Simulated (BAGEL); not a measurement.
**C3H7N (azetidine): HF/cc-pVDZ (density fitting with cc-pvqz-jkfit)**

What is the energy change on altering one bond length of C3H7N (azetidine) at HF/cc-pVDZ (density fitting with cc-pvqz-jkfit)? 

Program for the calculation: BAGEL 1.2.2.

## Step 1: The system as given

C3H7N: 11 atoms, total charge 0, spin state singlet. As SMILES, `C1CNC1`. The coordinates come from a PBE0-D4/def2-TZVP relaxation.

Bond lengths: C1–C2 1.537 Å, C2–N3 1.472 Å, C1–C4 1.537 Å, N3–C4 1.472 Å, C1–H5 1.090 Å, C1–H6 1.089 Å, C2–H7 1.099 Å, C2–H8 1.093 Å, N3–H9 1.012 Å, C4–H10 1.099 Å, C4–H11 1.093 Å. Some angles: C1–C2–N3 88.6°, C2–C1–C4 85.6°, C2–N3–C4 90.4°, C1–C4–N3 88.6°, C1–C2–H7 111.6°, C1–C2–H8 118.0°, N3–C2–H7 114.1°, N3–C2–H8 114.8°, C2–C1–H5 112.1°, C2–C1–H6 117.8°.

## Step 2: The energy at HF/cc-pVDZ (density fitting with cc-pvqz-jkfit)

File calc.json:

```json
{ "bagel": [

{
  "title": "molecule",
  "basis": "cc-pvdz.json",
  "df_basis": "cc-pvqz-jkfit",
  "angstrom": "true",
  "geometry": [
    { "atom": "C", "xyz": [      -0.695400,       0.475810,      -0.497970 ] },
    { "atom": "C", "xyz": [      -0.594330,      -0.329730,       0.806540 ] },
    { "atom": "N", "xyz": [       0.647910,      -0.931170,       0.296130 ] },
    { "atom": "C", "xyz": [       0.802540,       0.175340,      -0.661540 ] },
    { "atom": "H", "xyz": [      -1.300640,      -0.032390,      -1.248690 ] },
    { "atom": "H", "xyz": [      -0.999030,       1.519150,      -0.427920 ] },
    { "atom": "H", "xyz": [      -0.450250,       0.325550,       1.676690 ] },
    { "atom": "H", "xyz": [      -1.391130,      -1.043390,       1.031510 ] },
    { "atom": "H", "xyz": [       1.395250,      -1.041810,       0.969150 ] },
    { "atom": "H", "xyz": [       1.423960,       1.003210,      -0.293070 ] },
    { "atom": "H", "xyz": [       1.161100,      -0.120580,      -1.650830 ] }
  ]
},

{ "title": "hf" },

{ "title": "print", "file": "orbitals.molden", "orbitals": "true" }

]}
```

The basis set cc-pVDZ is read from a file made from the Basis Set Exchange's data (not shown).

On the command line:

```console
$ BAGEL_NUM_THREADS=1 BAGEL calc.json > calc.out
```

Log:

```text
* using 1 threads per process

  ===============================================================
  ===============================================================

  *** Geometry ***

  { "atom" : "C", "xyz" : [     -1.314116,      0.899151,     -0.941027 ] },
  { "atom" : "C", "xyz" : [     -1.123121,     -0.623099,      1.524140 ] },
  { "atom" : "N", "xyz" : [      1.224372,     -1.759656,      0.559605 ] },
  { "atom" : "C", "xyz" : [      1.516581,      0.331345,     -1.250129 ] },
  { "atom" : "H", "xyz" : [     -2.457853,     -0.061208,     -2.359682 ] },
  { "atom" : "H", "xyz" : [     -1.887893,      2.870777,     -0.808652 ] },
  { "atom" : "H", "xyz" : [     -0.850849,      0.615200,      3.168485 ] },
  { "atom" : "H", "xyz" : [     -2.628855,     -1.971721,      1.949271 ] },
  { "atom" : "H", "xyz" : [      2.636640,     -1.968736,      1.831428 ] },
  { "atom" : "H", "xyz" : [      2.690894,      1.895792,     -0.553822 ] },
  { "atom" : "H", "xyz" : [      2.194161,     -0.227863,     -3.119617 ] },

  Number of auxiliary basis functions:      781

  Since a DF basis is specified, we compute 2- and 3-index integrals:
    o Being stored without compression. Storage requirement is 0.052 GB

  Number of basis functions:       91
  Number of electrons      :       32

    * METHOD: MOLECULE                             0.72

  *** RHF ***

  === Nuclear Repulsion ===
   129.3517465072

      * DIIS with orbital gradients will be used.

  === RHF iteration (cc-pvdz.json) ===
      0       -171.92596729          0.01522719           0.11
      1       -172.05540785          0.00868310           0.10
      2       -172.09107407          0.00159428           0.10
      3       -172.09284143          0.00024853           0.10
      4       -172.09287884          0.00008018           0.10
      5       -172.09288415          0.00002145           0.10
      6       -172.09288496          0.00000668           0.10
      7       -172.09288504          0.00000208           0.11
      8       -172.09288505          0.00000062           0.11
      9       -172.09288505          0.00000029           0.11
     10       -172.09288505          0.00000008           0.11
     11       -172.09288505          0.00000003           0.11
     12       -172.09288505          0.00000001           0.10
     13       -172.09288505          0.00000000           0.11
    * SCF iteration converged.

    * Permanent dipole moment:
           (   -0.062747,    -0.450795,    -0.214796) a.u.

    * METHOD: HF                                   1.69

    * METHOD: PRINT                                0.02

  ===============================================================
```

Wall time 2.6 s (1 thread of Arm Neoverse V1, shared host); peak memory 0.17 GiB.

## Step 3: The distorted shape at the same level

File job.json:

```json
{ "bagel": [

{
  "title": "molecule",
  "basis": "cc-pvdz.json",
  "df_basis": "cc-pvqz-jkfit",
  "angstrom": true,
  "geometry": [
    { "atom": "C", "xyz": [   -0.575906,    0.582836,   -0.531708 ] },
    { "atom": "C", "xyz": [   -0.474836,   -0.222704,    0.772802 ] },
    { "atom": "N", "xyz": [    0.767404,   -0.824144,    0.262392 ] },
    { "atom": "C", "xyz": [    0.922034,    0.282366,   -0.695278 ] },
    { "atom": "H", "xyz": [   -1.181146,    0.074636,   -1.282428 ] },
    { "atom": "H", "xyz": [   -0.879536,    1.626176,   -0.461658 ] },
    { "atom": "H", "xyz": [   -0.330756,    0.432576,    1.642952 ] },
    { "atom": "H", "xyz": [   -1.391130,   -1.043390,    1.031510 ] },
    { "atom": "H", "xyz": [    1.514744,   -0.934784,    0.935412 ] },
    { "atom": "H", "xyz": [    1.543454,    1.110236,   -0.326808 ] },
    { "atom": "H", "xyz": [    1.280594,   -0.013554,   -1.684568 ] }
  ]
},
{
  "title": "hf"
},
{
  "title": "print",
  "file": "orbitals.molden",
  "orbitals": true
}

]}
```

The basis set cc-pVDZ is read from a file made from the Basis Set Exchange's data (not shown).

On the command line:

```console
$ BAGEL_NUM_THREADS=1 BAGEL job.json > job.out
```

Log:

```text
* using 1 threads per process

  ===============================================================
  ===============================================================

  *** Geometry ***

  { "atom" : "C", "xyz" : [     -1.088305,      1.101400,     -1.004782 ] },
  { "atom" : "C", "xyz" : [     -0.897310,     -0.420850,      1.460384 ] },
  { "atom" : "N", "xyz" : [      1.450183,     -1.557406,      0.495849 ] },
  { "atom" : "C", "xyz" : [      1.742392,      0.533594,     -1.313885 ] },
  { "atom" : "H", "xyz" : [     -2.232042,      0.141042,     -2.423438 ] },
  { "atom" : "H", "xyz" : [     -1.662082,      3.073027,     -0.872407 ] },
  { "atom" : "H", "xyz" : [     -0.625038,      0.817450,      3.104729 ] },
  { "atom" : "H", "xyz" : [     -2.628855,     -1.971721,      1.949271 ] },
  { "atom" : "H", "xyz" : [      2.862451,     -1.766486,      1.767672 ] },
  { "atom" : "H", "xyz" : [      2.916705,      2.098042,     -0.617578 ] },
  { "atom" : "H", "xyz" : [      2.419972,     -0.025613,     -3.183372 ] },

  Number of auxiliary basis functions:      781

  Since a DF basis is specified, we compute 2- and 3-index integrals:
    o Being stored without compression. Storage requirement is 0.052 GB

  Number of basis functions:       91
  Number of electrons      :       32

    * METHOD: MOLECULE                             0.73

  *** RHF ***

  === Nuclear Repulsion ===
   128.6948249665

      * DIIS with orbital gradients will be used.

  === RHF iteration (cc-pvdz.json) ===
      0       -171.91039137          0.01514396           0.11
      1       -172.04058451          0.00876042           0.11
      2       -172.07774590          0.00159536           0.11
      3       -172.07958635          0.00025008           0.11
      4       -172.07962744          0.00007947           0.11
      5       -172.07963287          0.00002154           0.11
      6       -172.07963367          0.00000695           0.11
      7       -172.07963375          0.00000231           0.11
      8       -172.07963376          0.00000074           0.11
      9       -172.07963376          0.00000035           0.11
     10       -172.07963376          0.00000010           0.11
     11       -172.07963376          0.00000004           0.11
     12       -172.07963376          0.00000001           0.11
     13       -172.07963376          0.00000001           0.11
    * SCF iteration converged.

    * Permanent dipole moment:
           (   -0.134935,    -0.504272,    -0.174615) a.u.

    * METHOD: HF                                   1.76

    * METHOD: PRINT                                0.02

  ===============================================================
```

Wall time 2.6 s (1 thread of Arm Neoverse V1, shared host); peak memory 0.17 GiB.

## Step 4: Summary of results

Level: HF/cc-pVDZ (density fitting with cc-pvqz-jkfit).

| quantity | value |
| --- | --- |
| first shape: total energy | -172.09289 Eh |
| first shape: dipole moment | 1.28 D |
| first shape: HOMO energy | -9.98 eV |
| first shape: LUMO energy | 4.94 eV |
| first shape: HOMO–LUMO gap | 14.92 eV |
| distorted shape: total energy | -172.07963 Eh |
| distorted shape: dipole moment | 1.40 D |
| distorted shape: HOMO energy | -9.96 eV |
| distorted shape: LUMO energy | 4.86 eV |
| distorted shape: HOMO–LUMO gap | 14.82 eV |
| energy change with the C2–H8 bond stretched from 1.093 to 1.257 Å | 0.361 eV |

What this shows: With the C2–H8 bond stretched from 1.093 to 1.257 Å the energy rises by 0.36 eV (8.3 kcal/mol). The first shape isn't relaxed at this level, so the change isn't measured from a minimum.
